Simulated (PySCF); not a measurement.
PySCF was given this input:
```python
from pyscf import gto, scf, dft

mol = gto.M(
    atom='''
C     1.28920000    0.41960000    0.22650000
S     0.02880000    0.52940000   -1.07260000
C    -1.28860000   -0.40750000   -0.25100000
H     1.53640000   -0.62310000    0.40600000
H     2.16240000    0.95180000   -0.13410000
H     0.91720000    0.88640000    1.13440000
H    -0.94620000   -1.41970000   -0.05390000
H    -2.13390000   -0.42670000   -0.92980000
H    -1.56550000    0.08980000    0.67460000
''',
    basis='3-21g',
    spin=2,
    verbose=5,
)

mf = dft.ROKS(mol)
mf.xc = 'pbe0'
mf.kernel()
mf.analyze()
```

Estimate the dipole moment that PBE0/3-21G returns for this input.

1.56 D

Predict the nuclear repulsion energy from PBE0/3-21G.

110.9782 Eh

Give the total energy at the level PBE0/3-21G.

-475.1418 Eh

These values belong to a triplet of dimethyl sulfide, an excited state, since the molecule's ground state is a singlet. The SCF isn't shown to have found the lowest triplet.
